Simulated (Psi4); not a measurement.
# A workflow on C2H3F (SMILES C[C]F)

Wanted: a structure relaxation (UMP2/pcseg-1), then the harmonic vibrations, then a single-point energy (UMP2/def2-TZVPP) of C2H3F. 

The calculation is run with Psi4 1.11.

### Step 1. The system as given

The species is C2H3F (6 atoms), meant as a triplet with charge 0. As SMILES, `C[C]F`. Geometry: relaxed at GFN2-xTB. The run starts from this shape.

Bond lengths: C1–C2 1.456 Å, C2–F3 1.336 Å, C1–H4 1.088 Å, C1–H5 1.099 Å, C1–H6 1.099 Å. Angles: C1–C2–F3 124.9°, C2–C1–H4 109.2°, C2–C1–H5 111.5°, C2–C1–H6 111.4°, H4–C1–H5 108.2°, H4–C1–H6 108.3°, H5–C1–H6 108.3°.

### Step 2. A geometry optimisation at UMP2/pcseg-1 (density fitting, density fitting for correlation) (run 1)

File calc.py:

```python
import psi4

psi4.set_memory('1600 MB')
psi4.set_num_threads(1)
psi4.set_output_file('c2h3f.out', False)

mol = psi4.geometry("""
0 3
C     -0.329570     0.235100    -0.209810
C      0.279200    -0.894820     0.477170
F      1.542650    -0.935780     0.909790
H     -1.370740     0.003860    -0.424550
H      0.177520     0.448790    -1.161080
H     -0.299060     1.142850     0.408490
""")

psi4.set_options(dict(basis='pcseg-1', reference='uhf', geom_maxiter=60, freeze_core=True))

e_tot = psi4.optimize('mp2', molecule=mol)
print(f'total energy {e_tot:.8f} hartree = {e_tot * 27.211386:.5f} eV')
mol.save_xyz_file('final.xyz', False)
```

Launch:

```sh
$ python calc.py
```

c2h3f.out:

```text
Psi4 1.11 release

gradient() will perform analytic gradient computation.
    For method 'MP2', SCF Algorithm Type (re)set to DISK_DF.

   => Loading Basis Set <=

    Name: PCSEG-1
    Role: ORBITAL
    Keyword: BASIS

         ---------------------------------------------------------
                                   SCF
                              UHF Reference
                        1 Threads,   1525 MiB Core
         ---------------------------------------------------------

  ==> Geometry <==

    Molecular point group: c1
    Full point group: C1

    Geometry (in Angstrom), charge = 0, multiplicity = 3:

       Center              X                  Y                   Z               Mass
    ------------   -----------------  -----------------  -----------------  -----------------
         C           -0.920582156144     0.758481091422    -0.629317564340    12.000000000000
         C           -0.311812156144    -0.371438908578     0.057662435660    12.000000000000
         F            0.951637843856    -0.412398908578     0.490282435660    18.998403162730
         H           -1.961752156144     0.527241091422    -0.844057564340     1.007825032230
         H           -0.413492156144     0.972171091422    -1.580587564340     1.007825032230
         H           -0.890072156144     1.666231091422    -0.011017564340     1.007825032230

  Running in c1 symmetry.

  Rotational constants: A =      2.46863  B =      0.29796  C =      0.27999 [cm^-1]
  Rotational constants: A =  74007.59117  B =   8932.61719  C =   8393.82387 [MHz]
  Nuclear repulsion =   64.916227660504276

  Charge       = 0
  Multiplicity = 3
  Electrons    = 24
  Nalpha       = 13
  Nbeta        = 11

  ==> Algorithm <==

  SCF Algorithm Type is DISK_DF.
  DIIS enabled.
  MOM disabled.
  Fractional occupation disabled.
  Guess Type is SAD.
  Energy threshold   = 1.00e-10
  Density threshold  = 1.00e-10
  Integral threshold = 1.00e-12

  ==> Primary Basis <==

  Basis Set: PCSEG-1
    Blend: PCSEG-1
    Number of shells: 27
    Number of basis functions: 57
    Number of Cartesian functions: 60
    Spherical Harmonics?: true
    Max angular momentum: 2

   => Loading Basis Set <=

    Name: (PCSEG-1 AUX)
    Role: JKFIT
    Keyword: DF_BASIS_SCF

  ==> Integral Setup <==

  ==> DiskDFJK: Density-Fitted J/K Matrices <==

    J tasked:                  Yes
    K tasked:                  Yes
    wK tasked:                  No
    Integrals threads:           1
    Memory [MiB]:             1144
    Algorithm:                Core
    Integral Cache:           SAVE
    Schwarz Cutoff:          1E-12
    Fitting Condition:       1E-10

   => Auxiliary Basis Set <=

  Basis Set: (PCSEG-1 AUX)
    Blend: DEF2-UNIVERSAL-JKFIT
    Number of shells: 93
    Number of basis functions: 281
    Number of Cartesian functions: 331
    Spherical Harmonics?: true
    Max angular momentum: 4

  Minimum eigenvalue in the overlap matrix is 7.2905834818E-03.
  Reciprocal condition number of the overlap matrix is 1.4248026406E-03.
    Using symmetric orthogonalization.

  ==> Pre-Iterations <==

  SCF Guess: Superposition of Atomic Densities via on-the-fly atomic UHF (no occupation information).

   -------------------------
    Irrep   Nso     Nmo
   -------------------------
     A         57      57
   -------------------------
    Total      57      57
   -------------------------

  ==> Iterations <==

                           Total Energy        Delta E     RMS |[F,P]|

   @DF-UHF iter SAD:  -175.98981430528323   -1.75990e+02   0.00000e+00
   @DF-UHF iter   1:  -176.67496745669621   -6.85153e-01   6.02613e-03 ADIIS/DIIS
   @DF-UHF iter   2:  -176.74629976522974   -7.13323e-02   2.29112e-03 ADIIS/DIIS
   @DF-UHF iter   3:  -176.75698950463138   -1.06897e-02   8.13900e-04 ADIIS/DIIS
   @DF-UHF iter   4:  -176.75931050045398   -2.32100e-03   2.65923e-04 ADIIS/DIIS
   @DF-UHF iter   5:  -176.75952205000686   -2.11550e-04   1.28605e-04 ADIIS/DIIS
   @DF-UHF iter   6:  -176.75958844852590   -6.63985e-05   4.94522e-05 DIIS
   @DF-UHF iter   7:  -176.75960144343398   -1.29949e-05   1.75076e-05 DIIS
   @DF-UHF iter   8:  -176.75960310725796   -1.66382e-06   5.60664e-06 DIIS
   @DF-UHF iter   9:  -176.75960327027406   -1.63016e-07   2.20891e-06 DIIS
   @DF-UHF iter  10:  -176.75960329686049   -2.65864e-08   7.49940e-07 DIIS
   @DF-UHF iter  11:  -176.75960329996829   -3.10780e-09   2.46344e-07 DIIS
   @DF-UHF iter  12:  -176.75960330033104   -3.62746e-10   7.89303e-08 DIIS
   @DF-UHF iter  13:  -176.75960330037185   -4.08136e-11   2.51466e-08 DIIS
   @DF-UHF iter  14:  -176.75960330037589   -4.03588e-12   1.03586e-08 DIIS
   @DF-UHF iter  15:  -176.75960330037651   -6.25278e-13   3.58413e-09 DIIS
   @DF-UHF iter  16:  -176.75960330037657   -5.68434e-14   1.35661e-09 DIIS
   @DF-UHF iter  17:  -176.75960330037628    2.84217e-13   4.68076e-10 DIIS
   @DF-UHF iter  18:  -176.75960330037657   -2.84217e-13   1.36721e-10 DIIS
   @DF-UHF iter  19:  -176.75960330037657    0.00000e+00   4.52774e-11 DIIS
  Energy and wave function converged.

  ==> Post-Iterations <==

   @Spin Contamination Metric:   1.122193926E-02
   @S^2 Expected:                2.000000000E+00
   @S^2 Observed:                2.011221939E+00
   @S   Expected:                1.000000000E+00
   @S   Observed:                1.000000000E+00

    Orbital Energies [Eh]
    ---------------------

    Alpha Occupied:

[... 30 lines left out ...]
    Final Occupation by Irrep:
[... 13 lines left out ...]
    Total Energy =                       -176.7596033003765683
[... 77 lines left out ...]
  E_CONVERGENCE                 => 1e-08           !
[... 74 lines left out ...]
  RMS_MOGRAD_CONVERGENCE        => (empty)
[... 51 lines left out ...]
	DF-SCS-MP2 Total Energy (a.u.)     :  -177.16030717913480
[... 96 lines left out ...]
	Measures of convergence in internal coordinates in au.
[... 115 lines left out ...]
   @DF-UHF iter   1:  -176.76004636102152   -9.87765e-03   1.54989e-04 ADIIS/DIIS
[... 4 lines left out ...]
   @DF-UHF iter   6:  -176.76013097372459   -1.25484e-07   2.38076e-06 DIIS
[... 4 lines left out ...]
   @DF-UHF iter  11:  -176.76013101219985   -8.01492e-12   1.06205e-08 DIIS
[... 4 lines left out ...]
   @DF-UHF iter  16:  -176.76013101220047    1.42109e-13   6.31179e-11 DIIS
[... 7 lines left out ...]
   @S   Expected:                1.000000000E+00
[... 14 lines left out ...]
    One-Electron Energy =                -371.0767315610563628
[... 27 lines left out ...]
 Dipole Z            :          2.3867518           -2.7379572           -0.3512054
[... 72 lines left out ...]
  MBIS_D_CONVERGENCE            => (empty)
[... 71 lines left out ...]
	For this residual convergence, default PCG convergence is:     1.00e-07
[... 37 lines left out ...]
	DF-MP2 Total Energy (a.u.)         :  -177.17177984470197
[... 174 lines left out ...]
                           Total Energy        Delta E     RMS |[F,P]|
[... 5 lines left out ...]
   @DF-UHF iter   4:  -176.76015903612605   -3.28659e-07   3.38097e-06 DIIS
[... 4 lines left out ...]
   @DF-UHF iter   9:  -176.76015911894027   -7.89555e-11   4.27647e-08 DIIS
[... 4 lines left out ...]
   @DF-UHF iter  14:  -176.76015911895394   -5.68434e-14   1.33041e-10 DIIS
[... 7 lines left out ...]
   @S^2 Observed:                2.010501243E+00
[... 14 lines left out ...]
    Nuclear Repulsion Energy =             64.6990249342453154
[... 27 lines left out ...]
 Dipole Y            :         -2.9829855            3.3288005            0.3458150
[... 71 lines left out ...]
  MAX_MOGRAD_CONVERGENCE        => (empty)
[... 72 lines left out ...]
	Warning: cc_lambda option is changed to TRUE
[... 36 lines left out ...]
	DF-SCS(N)-MP2 Total Energy (a.u.)  :  -176.94921581646872
[... 101 lines left out ...]
	  Convergence Criteria     1.00e-06 *    3.00e-04 *             o    1.20e-03 *             o
[... 79 lines left out ...]
   @DF-UHF iter   3:  -176.76015870660288   -2.63695e-07   2.57563e-06 DIIS
[... 4 lines left out ...]
   @DF-UHF iter   8:  -176.76015874374488   -1.44382e-11   2.24884e-08 DIIS
[... 4 lines left out ...]
   @DF-UHF iter  13:  -176.76015874374821    2.84217e-14   1.27675e-10 DIIS
[... 7 lines left out ...]
   @S^2 Observed:                2.010478581E+00
[... 14 lines left out ...]
    Nuclear Repulsion Energy =             64.7021262236224430
[... 27 lines left out ...]
 Dipole Y            :         -2.9778628            3.3226483            0.3447855
[... 71 lines left out ...]
  MAX_MOGRAD_CONVERGENCE        => (empty)
[... 72 lines left out ...]
	Warning: cc_lambda option is changed to TRUE
[... 36 lines left out ...]
	DF-SCS(N)-MP2 Total Energy (a.u.)  :  -176.94921015328424
[... 101 lines left out ...]
	  Convergence Criteria     1.00e-06 *    3.00e-04 *             o    1.20e-03 *             o
[... 79 lines left out ...]
   @DF-UHF iter   3:  -176.76015781510156   -4.69755e-08   7.73664e-07 DIIS
[... 4 lines left out ...]
   @DF-UHF iter   8:  -176.76015781986780   -6.53699e-13   3.82704e-09 DIIS
[... 4 lines left out ...]
  Energy and wave function converged.
[... 7 lines left out ...]
   @S   Observed:                1.000000000E+00
[... 49 lines left out ...]
    Two-Electron Energy =                 129.5645298132010339
[... 68 lines left out ...]
  DIE_IF_NOT_CONVERGED          => (empty)
[... 61 lines left out ...]
  PCG_CONVERGENCE               => (empty)
[... 41 lines left out ...]
	For this energy convergence, default residual convergence is:     3.16e-07
[... 5 lines left out ...]
                       DF-MP2

 ==============================================================================
 ==============================================================================
 ==============================================================================

	MO spaces...

	 FC   AOCC   BOCC  AVIR   BVIR   FV
	------------------------------------------
	  3    10     8    44     46     0
	Reading DF integrals from disk ...
	Number of basis functions in the DF-HF basis: 281
	Number of basis functions in the DF-CC basis: 186

	Minimum required memory for amplitudes:      4.43 MB

	Computing DF-MP2 energy using SCF MOs (Canonical DF-MP2)...
	=======================================================================
	Nuclear Repulsion Energy (a.u.)    :    64.70214788315855
	DF-HF Energy (a.u.)                :  -176.76015781986803
	REF Energy (a.u.)                  :  -176.76015781986803
	Alpha-Alpha Contribution (a.u.)    :    -0.05902526289896
	Alpha-Beta Contribution (a.u.)     :    -0.30425985458463
	Beta-Beta Contribution (a.u.)      :    -0.04839043255967
	Scaled_SS Correlation Energy (a.u.):    -0.03580523181954
	Scaled_OS Correlation Energy (a.u.):    -0.36511182550155
	DF-SCS-MP2 Total Energy (a.u.)     :  -177.16107487718909
	DF-SOS-MP2 Total Energy (a.u.)     :  -177.15569563082803
	DF-SCS(N)-MP2 Total Energy (a.u.)  :  -176.94920944387519
	DF-MP2 Correlation Energy (a.u.)   :    -0.41167555004326
	DF-MP2 Total Energy (a.u.)         :  -177.17183336991130
	=======================================================================

	Computing unrelaxed response density matrices...

	Forming independent-pairs...
	Number of alpha independent-pairs:572
	Number of beta independent-pairs :506
	Computing the generalized Fock matrix (GFM)...
	Computing the orbital gradient...
	Forming effective orbital gradient...
	Solving orbital Z-vector equations...

	            PCG Solver
	   ------------------------------
	Iter     RMS Z Vector        RMS Residual
	----    ---------------    ---------------
	  1         6.17e-04         9.28e-04
	  2         5.78e-04         2.63e-04
	  3         1.70e-04         1.28e-04
[... 6 lines of this table left out ...]
	 10         9.49e-08         7.47e-08

	Computing the relaxed PDMs and GFM...

	total time  =          0 seconds =       0.00 minutes

	Forming Gamma^tilde...
	Backtransforming OPDM, TPDM, and GFM to the AO basis...

	total time  =          0 seconds =       0.00 minutes
    Molecular point group: c1
    Full point group: C1

    Geometry (in Bohr), charge = 0, multiplicity = 3:

       Center              X                  Y                   Z
    ------------   -----------------  -----------------  -----------------
         C           -1.741989545119     1.428290243461    -1.182548154965
         C           -0.608198892780    -0.756010202657     0.143203478546
         F            1.810223006905    -0.740421547910     0.899106024176
         H           -3.715444020361     1.008888915560    -1.606342644723
         H           -0.755055318962     1.813124269511    -2.963116060731
         H           -1.670532136304     3.130871885325    -0.004194923789

  -Total gradient:
     Atom            X                  Y                   Z
    ------   -----------------  -----------------  -----------------
       1       -0.000014800359     0.000018355171    -0.000024862760
       2        0.000012273302    -0.000013179853    -0.000008944035
       3       -0.000007001995     0.000009061991     0.000018136504
       4        0.000005640159     0.000003425946     0.000009738052
       5       -0.000009144190    -0.000004688915    -0.000005085235
       6        0.000013033083    -0.000012974340     0.000011017474

    			-----------------------------------------

    			 OPTKING 3.0: for geometry optimizations

    			        with contributions from

    			-----------------------------------------

	                            ===> Fragment 1 <==

	 Z (Atomic Numbers)          Masses                          Geom
	       6.000000            12.000000         -1.74198955  1.42829024 -1.18254815
	       6.000000            12.000000         -0.60819889 -0.75601020  0.14320348
	       9.000000            18.998403          1.81022301 -0.74042155  0.89910602
	       1.000000             1.007825         -3.71544402  1.00888892 -1.60634264
	       1.000000             1.007825         -0.75505532  1.81312427 -2.96311606
	       1.000000             1.007825         -1.67053214  3.13087189 -0.00419492

	 - Coordinate -           - BOHR/RAD -       - ANG/DEG -
	 R(1,2)           =         2.795401           1.479263
	 R(1,4)           =         2.061558           1.090930
	 R(1,5)           =         2.071849           1.096375
[... 11 lines of this table left out ...]
	 D(3,2,1,6)       =        -1.050463         -60.187093

	        --- Internal Coordinate Step in ANG or DEG, aJ/ANG or AJ/DEG ---
	-------------------------------------------------------------------------------
	           Coordinate      Previous         Force          Change          New
	           ----------      --------        ------          ------        ------
	               R(1,2)       1.47926       -0.00008       -0.00002       1.47924
	               R(1,4)       1.09093        0.00007       -0.00001       1.09092
	               R(1,5)       1.09638        0.00001        0.00000       1.09638
[... 11 lines of this table left out ...]
	           D(3,2,1,6)     -60.18709       -0.00000       -0.09116     -60.27825
	-------------------------------------------------------------------------------

	                                 ==> Convergence Check <==

	Measures of convergence in internal coordinates in au.

	Criteria marked as inactive (o), active & met (*), and active & unmet ( ).

	----------------------------------------------------------------------------------------------
	   Step    Total Energy     Delta E     Max Force     RMS Force      Max Disp      RMS Disp
	----------------------------------------------------------------------------------------------
	  Convergence Criteria     1.00e-06 *    3.00e-04 *             o    1.20e-03 *             o
	----------------------------------------------------------------------------------------------
	     5    -177.17183337   -1.47e-07 *    3.27e-05 *    1.26e-05 o    1.73e-03      7.45e-04 o  ~
	----------------------------------------------------------------------------------------------

Next Geometry in Ang
	Fragment 1 (Ang)

	    C  -0.9218784356   0.7558678748  -0.6256093488
	    C  -0.3220277241  -0.3998368725   0.0763097256
	    F   0.9581386206  -0.3920869926   0.4751002985
	    H  -1.9660522641   0.5337778709  -0.8502965551
	    H  -0.3991871113   0.9592964866  -1.5676602702
	    H  -0.8844243930   1.6570538171  -0.0023282189

    Final optimized geometry and variables:
    Molecular point group: c1
    Full point group: C1

    Geometry (in Angstrom), charge = 0, multiplicity = 3:

    C           -0.921821168502     0.755818647062    -0.625777534128
    C           -0.321844993614    -0.400063370280     0.075780017335
    F            0.957928761485    -0.391814209443     0.475786417970
    H           -1.966128303095     0.533881022212    -0.850039920115
    H           -0.399558067590     0.959464043538    -1.568013491909
    H           -0.884007536224     1.656786051242    -0.002219858069

[set-up sections that repeat, and orbital energies of the middle runs, are left out above]
```

On the terminal:

```text
Optimizer: Optimization complete!
total energy -177.17183337 hartree = -4821.09115 eV
```

It took 9.3 s on 1 thread of Intel Xeon 6975P-C (Granite Rapids), shared host; peak memory 0.64 GiB.

Step by step:

```tsv
step	energy from the first frame kept (eV)	largest force (eV/Å)
0	0.0000	0.9462
1	-0.0158	0.2044
2	-0.0171	0.0444
3	-0.0172	0.0031
4	-0.0172	0.0018
```

After the run. Bond lengths: C1–C2 1.479 Å, C2–F3 1.341 Å, C1–H4 1.091 Å, C1–H5 1.096 Å, C1–H6 1.096 Å. Angles: C1–C2–F3 121.6°, C2–C1–H4 109.1°, C2–C1–H5 111.1°, C2–C1–H6 111.0°, H4–C1–H5 108.5°, H4–C1–H6 108.5°, H5–C1–H6 108.6°.

(Continued in part 2 of 2.)
